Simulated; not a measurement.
## Four-centre ligand exchange

Start structure (SiNH₇O, closed shell), relaxed at PBE0-D4/def2-TZVP:

Si1  (-0.736, -0.833, -0.348)
N2  (0.933, -0.788, 0.028)
H3  (-1.090, -1.774, -1.438)
H4  (-1.391, -1.222, 0.930)
O5  (-1.283, 0.607, -0.924)
H6  (0.929, 1.923, 0.869)
H7  (0.765, 2.625, 1.072)
H8  (1.272, -1.163, 0.898)
H9  (1.652, -0.760, -0.676)
H10  (-1.051, 1.384, -0.412)
(Å)

The step: SiNH₅O ([NH2][SiH2][OH]) + H₂ → SiH₄O ([OH][SiH3]) + NH₃; bonds formed: Si1–H7, N2–H6; bonds broken: Si1–N2, H6–H7. Program: an electronic-structure code. Basis: def2-TZVPP and def2-QZVPP. Cores are frozen in the correlated methods. Extrapolation: Hartree–Fock as exp(−7.88 √X), correlation as X^−2.97. Energies below are by CCSD(T) at an estimated basis limit (MP2 extrapolated from triple and quadruple zeta, plus CCSD(T) − MP2 in triple zeta).

Question: What are the electronic barrier and the energy of the step, from the start structure to the end structure? (Judge from chemistry; the value comes from the calculation.)

Answer: The calculation gives: Barrier 2.174 eV; step energy 0.368 eV (uphill); reverse barrier, their difference, 1.807 eV. Barrier and step energy count from the start structure, the reverse barrier from the end structure.

The saddle point: One imaginary mode of 1290i cm⁻¹.
| pair | start (Å) | saddle (Å) | end (Å) |
| --- | --- | --- | --- |
| Si1–H7 | 4.03 | 1.92 | 1.49 |
| N2–H6 | 2.84 | 1.19 | 1.01 |
| Si1–N2 | 1.71 | 1.87 | 2.69 |
| H6–H7 | 0.75 | 1.18 | 2.93 |

Zero-point energy (harmonic, PBE0-D4): ZPE is 1.890 eV at the start and 1.974 eV at the saddle, so the barrier goes from 2.174 to 2.257 eV.

No T1 diagnostic of these runs exceeds 0.012.

Labels in which every atom is bracketed show which atoms are joined, not bond orders.

For scale, one of the runs: CCSD(T)/def2-TZVPP, 202 basis functions (an equivalent command: `dft run in.yaml --threads 2`). The run took 34 s on 2 CPU threads (shared host), with 2.7 GiB of host memory at its peak.
